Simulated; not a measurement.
System: 1T (CdI2-type) HfS2. Method: r²SCAN (plane waves, PAW).

Settings: plane-wave cutoff 600 eV, 12×12×8 k mesh (along the axes of the cell as run), finite displacements, scalar-relativistic PAW data made under PBE.

The cell has the measured lattice parameters. Conventional cell: a = 3.6350 Å, b = 3.6350 Å, c = 5.8370 Å, α = 90.00°, β = 90.00°, γ = 120.00°.

```
HfS2
1.0
    3.63500     0.00000     0.00000
   -1.81750     3.14800     0.00000
    0.00000     0.00000     5.83700
Hf S
1 2
Direct
  0.00000   0.00000   0.00000
  0.33333   0.66667   0.24534
  0.66667   0.33333   0.75466
```

Harmonic phonon frequencies (cm⁻¹; i marks an imaginary mode; at Γ without the LO shift):

| q point | frequencies |
|---|---|
| Γ | 0 0 0 158 158 266 266 309 336 |
| M | 60 83 153 218 251 266 286 313 338 |
| A | 24 24 48 164 164 263 263 327 334 |

No imaginary mode appears at these points.

Note: the cell isn't this level's own, so it is under some stress, which shifts stiffness and frequencies.
